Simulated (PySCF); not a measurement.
Isomers of C5H6O, one conformer each. Computed, not measured: core-valence-separated Tamm–Dancoff BHandHLYP/aug-pcX-1 (pcseg-1 on H) in PySCF, non-relativistic, gas phase, PBE0-D3(BJ)/def2-SVP geometry. BHandHLYP without relativity tends to put these K edges a few eV too low, so spacings mean more than positions.

P. `O=C1C=CCC1` (2-cyclopenten-1-one)
Q. `C1CC=COC=1` (4H-pyran)

Main lines, eV (oscillator strength):
1. C K: 282.2 (0.066), 282.5 (0.045), 283.5 (0.075), 285.8 (0.019), 285.8 (0.014); O K: 528.5 (0.046)
2. C K: 283.1 (0.113), 284.4 (0.134), 285.6 (0.031), 286.5 (0.029), 287.2 (0.046); O K: 534.4 (0.025), 535.5 (0.012)
Listed: the first five lines at most of each edge with a tenth or more of its strongest line's intensity; roots within 0.03 eV on the same or equivalent atoms are summed. Only the lowest roots were sought, and the top ones are left out.

Which spectrum belongs to which isomer?

1 = P, 2 = Q.
- P: first C line listed at 282.2 eV, hole on the alkene CH carbon (1s→π*); first O line listed at 528.5 eV, hole on the ketone oxygen (1s→π*).
- Q: first C line listed at 283.1 eV, hole on the alkene CH carbon; first O line listed at 534.4 eV, hole on the cyclic ether oxygen.

What are the ground-state energies of the isomers at BHandHLYP/aug-pcX-1 (pcseg-1 on H), relative to the lowest?

P 0.0, Q 85.2 kJ/mol (electronic energies on these geometries, no dispersion or zero-point terms).

Time and hardware: of two timed runs behind this (inputs of 12 atoms), the shorter took 27 s of wall time and the longer 29 s, on one thread (processor not recorded).
